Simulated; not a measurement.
The gradient vanishes at this geometry of [C2H]+.

```xyz
3

C      1.2145     0.0747     0.1105
C     -0.0755     0.0670    -0.1474
H     -1.1390    -0.1417     0.0369
```
Charge +1, spin multiplicity 1.

**Question.** Minimum or saddle, according to PBE/6-31G, unrestricted?

**Answer.** Minimum. Vibrational wavenumbers (cm⁻¹): 522, 1354, 3172. At this level the state lies 12.1 kcal/mol above the end found at multiplicity 3, a state with doubts of its own. With <S²> = 1.01, this M_S = 0 solution mixes singlet and triplet and is not a pure singlet.
